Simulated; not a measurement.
According to the unnamed program at the r²SCAN level (PAW), SiO2 in the orthorhombic phase (Pbcn; Si on 4c, O on 8d) relaxes to a = 4.071 Å, b = 5.030 Å, c = 4.483 Å. Si has 6 nearest neighbours from 1.76 Å (octahedral); O has 3 nearest neighbours from 1.76 Å (trigonal planar). Its formation energy from the elements is -2790 meV/atom, with no fitted shifts.

The Kohn–Sham gap is 6.77 eV (direct). The valence maximum lies at Γ and the conduction minimum at Γ. HSE06 on the same cell gives 7.87 eV. Electrons at the band edge weigh 0.39, 0.43, 0.43 mₑ (principal values). The hole mass is 0.40, 3.9, 4.9 mₑ (principal values).

The bulk modulus is 327 GPa. The elastic constants imply a Debye temperature near 1230 K. Born charges are Si +3.96, O -1.98 e. Without the LO–TO term the highest mode at Γ lies at 934 cm⁻¹. Bader charges are Si +3.35, O -1.67 e.

Measured, for comparison: V (Å³/atom) 7.57 [room temperature; 300 K; as given in Stixrude, Lithgow-Bertelloni (2024), HeFESTo parameters 010123, as shipped in burnman 2.1.0] against 7.65. The calculation is for a static lattice.

The first step of the workflow began from a Materials Project structure, measured or hypothetical; the Crystallography Open Database copy checked does not list it. It is not the phase usual at ambient conditions (space group No. 92, 152, 154). Symmetry was held in the r²SCAN relaxation; its stability against distortions is not shown here. The references are the lowest solids computed at this level, not always the standard phases (solids in place of the gases).

Potentials: the earlier of the program's two PAW sets. The files were generated under PBE; for other functionals the program regenerates the frozen cores, and for LDA and PBEsol the local potential too.
